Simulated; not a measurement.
Reaction: C2H5N (SMILES C=NC) → CH3 (SMILES [CH3], doublet) + CH2N (SMILES C=[N], doublet) (the C-N bond breaks)
Each species at its own B3LYP-D3(BJ)/def2-TZVP minimum.

Total energies in hartree. Open shells are spin-unrestricted; no spin-orbit coupling. Cores are frozen in correlated methods. No relativity. The UHF reference of CH2N (C=[N], doublet) is spin-contaminated (<S^2> up to 0.18 over the pure value in the sets run).

| species | HF/cc-pVTZ | CCSD(T)/cc-pVTZ | HF/cc-pVQZ | CCSD(T)/cc-pVQZ | CCSD(T)/cc-pVDZ | CCSDT(Q)/cc-pVDZ |
|---|---|---|---|---|---|---|
| 1: C2H5N (SMILES C=NC) | -133.11122 | -133.70668 | -133.12062 | -133.74681 | -133.56739 | -133.56925 |
| 2: CH3 (SMILES [CH3], doublet) | -39.57748 | -39.76098 | -39.58026 | -39.77245 | -39.71583 | -39.71634 |
| 3: CH2N (SMILES [N]=C, doublet) | -93.46588 | -93.82264 | -93.47240 | -93.84908 | -93.73273 | -93.73465 |

Question: Work out the bond dissociation energy (0 K, harmonic B3LYP-D3(BJ) zero-point energies) in kcal/mol: take Hartree-Fock from cc-pVQZ, extrapolate the CCSD(T) correlation energy as X^-3 (X = 3, 4), and add CCSDT(Q) - CCSD(T) in cc-pVDZ. The further terms named in the bracket sum to -0.01309 hartree. 1 hartree = 627.51 kcal/mol.

Answer: 
Species 1: correlation (64·(-0.62619) - 27·(-0.59546))/37 = -0.64861; step -0.00186; E1 = -133.12062 + (-0.64861) + (-0.00186) = -133.77109
Species 2: correlation (64·(-0.19219) - 27·(-0.18350))/37 = -0.19853; step -0.00051; E2 = -39.58026 + (-0.19853) + (-0.00051) = -39.77930
Species 3: correlation (64·(-0.37668) - 27·(-0.35676))/37 = -0.39122; step -0.00192; E3 = -93.47240 + (-0.39122) + (-0.00192) = -93.86554
-1·E1 +1·E2 +1·E3 -0.01309 = 0.11316 hartree = 71.0 kcal/mol.
